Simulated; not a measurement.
Input for the program: U-wB97X-V/cc-pV(T+d)Z on COS (SMILES O=C=S), a point of a bond scan (R = 2.343 Å). Files ending in .json are basis or fitting sets from the Basis Set Exchange.

Input:
```yaml
crystal:
  periodic: [false, false, false]
  atoms:
    - {symbol: O, position_ang: [-0.00000000, -0.00000000, -1.68048582]}
    - {symbol: C, position_ang: [-0.00000000, -0.00000000, -0.52503320]}
    - {symbol: S, position_ang: [0.00000000, 0.00000000, 1.81821214]}
basis:
  gaussian:
    orbitals: cc-pV_T+d_Z.json
hamiltonian:
  xc: {name: wB97X-V}
magnetization: {spin_polarized: true, initial_magnetization: 0}
```

Program output:

```
WARN dft: RAYON_NUM_THREADS=1 ignored (pool sized by the plan → 1); use --threads N
Functional definition: wB97X-V
integrals: 0.03 GiB planned
632 factors; their error is unknown
integrals: 0.07 GiB planned
110 factors; integrals over basis functions are off by at most 5.1e-5 eV
mean field: 0.43 GiB planned
mean field evaluation 1: about -13912.2376 eV, gradient 2.5e1 eV
mean field evaluation 2: about -13909.4521 eV, gradient 4.1e1 eV
mean field evaluation 4: about -13914.9979 eV, gradient 1.9e0 eV
mean field evaluation 8: about -13915.0239 eV, gradient 6.1e-2 eV
mean field evaluation 16: about -13915.0234 eV, gradient 2.2e-5 eV
mean field evaluation 32: about -13915.0234 eV, gradient 6.9e-4 eV
mean field -13915.09073861 eV, -511.3701526567 hartree, gradient 4.0e-5 eV, S^2 0.440792; 5 other end points of the search recorded, 0 dependent functions left out
reference -13915.09073761 eV, -511.3701526199 hartree; 15, 15 occupied and 84, 84 virtual orbitals, 632 factors
Total energy: -13915.09073761 eV, -511.3701526199 hartree
```

The calculation finished and met its thresholds. Its determinant has ⟨S²⟩ = 0.44, a mixture of spin states.

Cost: very roughly 18 core-seconds.
